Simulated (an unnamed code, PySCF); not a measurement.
Species: PH, net charge 0, triplet state. SMILES: [PH]
Geometry: optimised at B3LYP-D3(BJ)/def2-TZVP (unnamed code).


Quantity: enthalpy of formation at 298 K (from the atomisation energy, B3LYP-D3(BJ)/def2-TZVP harmonic zero-point and thermal terms from PySCF, and the atoms' enthalpies of formation in the G2/97 table; no spin-orbit terms, and no core term in the frozen-core levels), in kcal/mol. Valence correlation only, unless marked. UHF or UKS for open shells. No spin-orbit coupling. Non-relativistic. The coupled-cluster limit lacks core correlation, which all-electron functionals hold. Basis-set limits of correlation are two-point, X^-3; Hartree-Fock from the larger set (for Q and 5 zeta extrapolated as (X+1)exp(-9√X)).

| level | program | enthalpy of formation at 298 K (kcal/mol) |
|---|---|---|
| HF/def2-SVPD | unnamed code | 79.5 |

Question: Predict the CCSD(T)/CBS(cc-pV(Q+d)Z,cc-pV(5+d)Z) result (unnamed code).

Answer: 56.9 kcal/mol, so HF/def2-SVPD differs from it by 22.6 kcal/mol.
